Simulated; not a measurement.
# BH2SO (SMILES O[B]S): UB3LYP/6-31G(d) (Cartesian functions)

What is the vertical doublet–quartet gap of BH2SO at UB3LYP/6-31G* (Cartesian functions)? 

Program for the calculation: unnamed code.

52 further runs of the same task are left out: 52 set aside as unsound or not needed. Runs told in other sessions of the task aren't counted.

### 1 Starting point

BH2SO: 5 atoms, total charge 0, spin state doublet. SMILES: `O[B]S`. Geometry: relaxed at PBE0-D4/def2-TZVP. This is a higher conformer, about 7 kJ/mol above the lowest found by a separate search.

Bond lengths: O1–B2 1.334 Å, B2–S3 1.785 Å, O1–H4 0.966 Å, S3–H5 1.356 Å. Angles: O1–B2–S3 132.0°, B2–O1–H4 116.7°, B2–S3–H5 99.8°.

### 2 The energy at UB3LYP/6-31G(d) (Cartesian functions)

in.yaml reads:

```yaml
crystal:
  periodic: [false, false, false]
  atoms:
    - {symbol: O, position_ang: [-1.294700, -0.054700, -0.435600]}
    - {symbol: B, position_ang: [-0.454300, 0.825600, 0.109700]}
    - {symbol: S, position_ang: [1.253800, 0.694200, 0.611100]}
    - {symbol: H, position_ang: [-0.947100, -0.940000, -0.604700]}
    - {symbol: H, position_ang: [1.492100, -0.598600, 0.278200]}
basis:
  gaussian:
    orbitals: "6-31G*"
magnetization:
  spin_polarized: true
  initial_magnetization: 1
hamiltonian:
  xc: {name: B3LYP}
accuracy: high
output:
  orbitals: {seedname: orbitals}
```

The run is started by

```sh
$ dft run in.yaml --threads 1 --pin off --max-ram 2610MiB --events-out events.jsonl --progress --plain --runs-dir runs
```

What it wrote:

```text
Warning: RAYON_NUM_THREADS=1 ignored (pool sized by the plan → 1); use --threads N
Functional definition: B3LYP
  name "B3LYP"
  parameter a0 = 0.2
  parameter ax = 0.72
  parameter ac = 0.81
  exchange = (1 - a0 - ax)*slater_x + ax*b88_x + a0*exact_x
  correlation = (1 - ac)*vwn_rpa_c + ac*lyp_c
1060 factors; integrals over basis functions are off by at most 3.5e-9 eV
mean field evaluation 1: about -13587.3936 eV, gradient 3.1e1 eV
mean field evaluation 2: about -13581.0123 eV, gradient 5.3e1 eV
mean field evaluation 4: about -13590.8343 eV, gradient 1.3e0 eV
mean field evaluation 8: about -13590.9415 eV, gradient 4.5e-2 eV
mean field evaluation 16: about -13590.9415 eV, gradient 4.8e-5 eV
mean field -13590.94150318 eV, -499.4578879709 hartree, gradient 7.0e-8 eV, S^2 0.752366; 0 other end points of the search recorded, 0 dependent functions left out
reference -13590.94153288 eV, -499.4578890621 hartree; 16, 15 occupied and 37, 38 virtual orbitals, 1060 factors
Total energy: -13590.94153288 eV, -499.4578890621 hartree
```

Run time: 4.2 s. Hardware: 1 thread of Arm Neoverse V2, shared host; peak memory 0.18 GiB.

### 3 The quartet at the same level

in.yaml: that of step 2 with these lines changed.

```diff
@@ -9,11 +9,6 @@
 basis:
-  gaussian:
-    orbitals: "6-31G*"
-magnetization:
-  spin_polarized: true
-  initial_magnetization: 1
-hamiltonian:
-  xc: {name: B3LYP}
+  gaussian: {orbitals: "6-31G*"}
+magnetization: {spin_polarized: true, initial_magnetization: 3}
+hamiltonian: {xc: {name: B3LYP}}
 accuracy: high
-output:
-  orbitals: {seedname: orbitals}
+output: {orbitals: {seedname: orbitals}}
```

The run is started by

```sh
$ dft run in.yaml --threads 1 --pin off --max-ram 2610MiB --events-out events.jsonl --progress --plain --runs-dir runs
```

What it wrote:

```text
Warning: RAYON_NUM_THREADS=1 ignored (pool sized by the plan → 1); use --threads N
Functional definition: B3LYP
  name "B3LYP"
  parameter a0 = 0.2
  parameter ax = 0.72
  parameter ac = 0.81
  exchange = (1 - a0 - ax)*slater_x + ax*b88_x + a0*exact_x
  correlation = (1 - ac)*vwn_rpa_c + ac*lyp_c
1060 factors; integrals over basis functions are off by at most 3.5e-9 eV
mean field evaluation 1: about -13579.3394 eV, gradient 3.5e1 eV
mean field evaluation 2: about -13535.8499 eV, gradient 9.4e1 eV
mean field evaluation 4: about -13584.3024 eV, gradient 7.9e0 eV
mean field evaluation 8: about -13584.7622 eV, gradient 5.1e-1 eV
mean field evaluation 16: about -13584.7643 eV, gradient 5.1e-4 eV
mean field evaluation 32: about -13584.7643 eV, gradient 1.0e-4 eV
mean field evaluation 64: about -13584.7627 eV, gradient 7.1e-2 eV
mean field -13584.76425336 eV, -499.2308782272 hartree, gradient 8.6e-8 eV, S^2 3.755732; 3 other end points of the search recorded, 0 dependent functions left out
reference -13584.76428365 eV, -499.2308793403 hartree; 17, 14 occupied and 36, 39 virtual orbitals, 1060 factors
Total energy: -13584.76428365 eV, -499.2308793403 hartree
```

Wall time 14 s (1 thread of Arm Neoverse V2, shared host); peak memory 0.2 GiB.

### 4 What came out

Level: UB3LYP/6-31G* (Cartesian functions).

```
                                        quantity          value
                           doublet: total energy  -499.45789 Eh
     doublet: HOMO energy (highest over α and β)       -5.45 eV
      doublet: LUMO energy (lowest over α and β)       -1.48 eV
                                   doublet: ⟨S²⟩          0.752
                           quartet: total energy  -499.23088 Eh
     quartet: HOMO energy (highest over α and β)       -1.56 eV
                                   quartet: ⟨S²⟩          3.756
vertical energy of the quartet above the doublet       6.177 eV
```

At this shape the quartet lies 6.18 eV (142 kcal/mol) above the doublet.
